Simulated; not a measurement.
Input for the program: U-CCSD(T)/cc-pV(D+d)Z on AlH3 (SMILES [AlH3]), a point of a bond scan (R = 1.422 Å). Files ending in .json are basis or fitting sets from the Basis Set Exchange.

Input:
```yaml
crystal:
  periodic: [false, false, false]
  atoms:
    - {symbol: Al, position_ang: [0.00000000, 0.00000000, -0.00000000]}
    - {symbol: H, position_ang: [1.41601367, -0.13153581, -0.00141862]}
    - {symbol: H, position_ang: [-0.91324451, -1.28948502, 0.00099481]}
    - {symbol: H, position_ang: [-0.66010401, 1.43563592, 0.00058143]}
basis:
  gaussian:
    orbitals: cc-pV_D+d_Z.json
correlation: {method: ccsd_t, electrons: outside_noble_gas}
scf: {omitted_lower_state_checks: [cluster_reference]}
magnetization: {spin_polarized: true, initial_magnetization: 0}
```

Output:

```
WARN dft: RAYON_NUM_THREADS=2 ignored (pool sized by the plan → 2); use --threads N
Functional definition: HF
these checks for a lower state are left out or cut short: cluster_reference
integrals: 0.01 GiB planned
375 factors; integrals over basis functions are off by at most 1.2e-3 eV
mean field: 0.06 GiB planned
mean field evaluation 1: about -6629.0824 eV, gradient 5.9e0 eV
mean field evaluation 2: about -6629.0829 eV, gradient 5.9e0 eV
mean field evaluation 4: about -6629.4654 eV, gradient 1.2e-1 eV
mean field evaluation 8: about -6629.4656 eV, gradient 3.9e-6 eV
mean field -6629.46556922 eV, -243.6283660557 hartree, gradient 3.9e-6 eV, S^2 0.000000; 0 other end points of the search recorded, 0 dependent functions left out
5 core orbitals not correlated
reference -6629.46556922 eV, -243.6283660557 hartree; 3, 3 occupied and 30, 30 virtual orbitals, 375 factors
second order -2.09805862 eV of doubles, -0.00000000 eV of singles
coupled cluster: 0.07 GiB planned
cycle   1  -2.57624314 eV  change   -4.8e-1 eV  update   4.9e-2
cycle   2  -2.75494789 eV  change   -1.8e-1 eV  update   1.6e-2
cycle   3  -2.75714198 eV  change   -2.2e-3 eV  update   3.4e-3
cycle   4  -2.75736053 eV  change   -2.2e-4 eV  update   8.5e-4
cycle   5  -2.75715422 eV  change    2.1e-4 eV  update   2.3e-4
cycle   6  -2.75708360 eV  change    7.1e-5 eV  update   4.8e-5
cycle   7  -2.75711312 eV  change   -3.0e-5 eV  update   1.2e-5
cycle   8  -2.75711216 eV  change    9.6e-7 eV  update   3.1e-6
perturbative correction -0.02840391 eV, -0.0010438243 hartree
Total energy: -6632.25108528 eV, -243.7307318830 hartree
Checks for a lower state left out: cluster_reference
```

Self-consistency was reached.

Cost: very roughly 0.6 core-seconds.
